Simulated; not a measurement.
A made-up structure of C$_{2}$H$_{3}$OS (charge +1), closed shell:

```tsv
atom	x (Å)	y (Å)	z (Å)
C1	0.6984	-0.6215	-0.3270
C2	-0.1484	0.2311	-0.2509
O3	-1.0378	1.1480	-0.2454
S4	1.2271	-1.5915	1.0593
H5	-0.7834	2.0679	-0.0723
H6	-1.9651	0.9237	-0.4206
H7	2.0919	-2.2431	0.2571
```

It is relaxed with PBE-D4/def2-SVP and then PBE0-D4/def2-TZVP. Atoms count as bonded within 1.22 times the sum of their covalent radii (H–H: 0.88 Å). The end point is not checked to be a true minimum.

(1) Does its bonding change? (Judge from chemistry; the calculation decides.)

## Answers

(1) Computed: No: no bond forms or breaks.

Where it ends: The first stage lowers the energy by 1.34 eV in 19 steps. It ends as C₂H₃OS ([OH2][C][C][SH]), total charge +1:
C1  (0.531, -0.578, 0.370)
C2  (0.079, 0.528, 0.111)
O3  (-0.966, 1.184, -0.490)
S4  (1.286, -1.909, 0.971)
H5  (-1.027, 2.140, -0.297)
H6  (-1.834, 0.730, -0.529)
H7  (2.013, -2.181, -0.135)
(Å)

Labels in which every atom is bracketed show which atoms are joined, not bond orders.

For scale, one of the runs: PBE0-D4/def2-TZVP relaxation, 148 basis functions, launched by `dft run in.yaml --threads 2 --pin off --events-out ev --progress --plain --max-ram 4352MiB`. Hardware: 2 CPU threads of an Intel Xeon Platinum 8488C, shared host. Wall time about 33 s.
